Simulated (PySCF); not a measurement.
# Gas-phase XPS of 1,3,5-hexatriyne, computed

1,3,5-hexatriyne, C₆H₂.
Cartesian coordinates in Å at the GFN2-xTB level; atoms count from 1:
```xyz
8
C6H2 angstrom
C      2.9830    0.8561    0.6454
C      1.8465    0.5300    0.4048
C      0.5742    0.1653    0.1359
C     -0.5718   -0.1634   -0.1046
C     -1.8441   -0.5278   -0.3728
C     -2.9807   -0.8539   -0.6122
H      3.9702    1.1399    0.8547
H     -3.9683   -1.1368   -0.8204
```

Method: delta-SCF UKS SCAN, pcX-2 on the ionised atom, pcseg-1 elsewhere, spin-free X2C (PySCF 2.14.0). Each binding energy is the total energy of the core-ionised species, with the hole localised on one atom, minus that of the ground state; both are solved self-consistently, so orbital relaxation is included.

Problem. What binding energy does each computed site have?

Solution. 
| atom(s) | environment | level | binding energy (eV) | count |
| --- | --- | --- | --- | --- |
| C1/C6 | terminal alkyne carbon | C 1s | 290.34 | 2 |

Problem. Give the binding energy of C 1s of C1/C6 in hartree and in kJ/mol.

Solution. 290.34 eV = 10.6698 Eh = 28014 kJ/mol.

The first atom of each set that the bonding makes equivalent was ionised and stands for the set. The list is incomplete; no value stands for C 1s of C2, C3, C4, C5 (hole states with ⟨S²⟩ of 1 or more are left out). Spin contamination (⟨S²⟩ against 0.75 for a pure doublet) is marked for C 1s of C1/C6 (0.98), which makes this value less certain. Geometry: GFN2-xTB; no solvent, vibrations or thermal averaging.

Run time: the PySCF run behind this (8 atoms in its input) needed 13 s on one thread (processor not recorded).
